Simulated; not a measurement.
Consider the hydrogenolysis of a C–C bond: `CC(=N)CCl` + H₂ → `N=CCCl` + CH₄.

Computed with an electronic-structure code on PBE0-D4/def2-TZVP structures; ΔE is electronic, products minus reactants. CCSD(T)/CBS adds triple-zeta CCSD(T) − MP2 to the extrapolated MP2 energy (def2 sets, frozen cores). This one scheme is used for every species. Each species was taken in one conformer, which may not be the lowest.

```json
{"species": "`CC(=N)CCl`", "CCSD(T)/CBS(def2) energy (Eh)": "-632.23604"}
{"species": "H₂", "CCSD(T)/CBS(def2) energy (Eh)": "-1.17544"}
{"species": "`N=CCCl`", "CCSD(T)/CBS(def2) energy (Eh)": "-592.96677"}
{"species": "CH₄", "CCSD(T)/CBS(def2) energy (Eh)": "-40.46206"}
```

**Question.** Work out ΔE.

**Answer.** ΔE = (-592.96677) + (-40.46206) − (-632.23604) − (-1.17544) = -0.01735 Eh = -0.47 eV.

Largest T1 diagnostic among the species: 0.011.

The D4 term adds +0.10 eV with B3LYP and +0.05 eV with PBE0; it sums over pairs of atoms, weighted by their polarisabilities, and B3LYP, whose exchange is more repulsive, gets the larger term. In def2-TZVPP, CCSD(T) changes the Hartree–Fock value by +0.17 eV (the triples alone add +0.04 eV) and MP2 changes it by +0.21 eV.

B3LYP here is the variant with VWN-RPA as its local correlation; programs differ in this.

Wall times of runs on species here (2 to 11 atoms): PBE0-D4/def2-TZVPP single point (4 runs), 0.05 to 3.9 s each; CCSD(T)/def2-TZVPP single point (4 runs), 0.1 s to 2.9 min each. They ran on 2 to 4 threads of Arm Neoverse V1 (where recorded). Some hosts were shared, and the program was a development build.
